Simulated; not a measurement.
TlBiS2 in space group R-3m (No. 166; Tl on 3b, Bi on 3a, S on 6c) at seven volumes, DFT-PBE with PAW potentials, shape and atoms relaxed at each. One row is withheld.

```csv
V (Å³/atom),P (GPa),gap on the k-mesh (eV)
25.349,4.76,0.13
26.185,2.90,0.27
27.020,1.33,0.40
27.856,0.00,0.50
28.692,?,?
29.527,-2.06,0.68
30.363,-2.86,0.76
```

Fit the shown pressures and predict the withheld one.

P = (3/2)B₀(x^(7/2) − x^(5/2))[1 + (3/4)(B′ − 4)(x − 1)] with x = (V₀/V)^(2/3). Least squares on the six rows gives V₀ = 27.858 Å³/atom, B₀ = 40.5 GPa, B′ = 4.63. At V = 28.692, x = 0.9805 and P = -1.12 GPa. The run itself gave -1.12 GPa.

Do the same for the gap.

A parabola in y = ln(V/V₀) gives E_g = 0.50 + (3.4)y + (-6)y² eV; at y = 0.0295 that is 0.60 eV. The run gave 0.59 eV.

A phase with this formula and space group has been measured at room temperature (as given in COD 2209681: Acta Crystallographica Section E 62, i163 (2006)). Symmetry was held in the PBE relaxation; whether a distortion lowers the energy is not shown. No dispersion correction was used. Scalar-relativistic: spin–orbit coupling is off unless named, which matters more the heavier the elements.

Potentials: the later of the program's two PAW sets.
